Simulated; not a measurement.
Input file:

```yaml
crystal:
  periodic: [false, false, false]
  atoms:
    - {symbol: B, position_ang: [0.088864, -0.337362, 1.725215]}
    - {symbol: N, position_ang: [-0.076010, 0.444618, 0.552908]}
    - {symbol: S, position_ang: [0.000610, -0.082566, -0.912469]}
    - {symbol: H, position_ang: [0.083719, 0.066545, 2.840052]}
basis:
  gaussian: {orbitals: 6-31G, point_charges: [{charge: 0.50, position_ang: [2.830, 0.402, -0.346]}]}
magnetization: {spin_polarized: false, initial_magnetization: 3}
correlation: {method: ccsdt, electrons: valence}
accuracy: high
scf: {omitted_lower_state_checks: [cluster_reference]}
scf: {max_iter: 3}
```

```sh
$ dft run in.yaml --threads 1 --pin off --events-out ev --progress --plain --max-ram 2393MiB
```

Q: What does the program do with this input?

A: Refused. The settings were drawn as a stress test.
```
Error: YAML parse error: error: line 14 column 1: duplicate mapping key: scf, set DuplicateKeyPolicy in Options if acceptable
  --> <input>:14:1
   |
12 | accuracy: high
13 | scf: {omitted_lower_state_checks: [cluster_reference]}
14 | scf: {max_iter: 3}
   | ^ duplicate mapping key: scf, set DuplicateKeyPolicy in Options if acceptable
```

Time and hardware: the CCSDT/6-31G run behind this (4 atoms in its input) lasted 0.03 s of wall time on one thread of AMD EPYC 7B13. The host was shared, and the program was a development build.
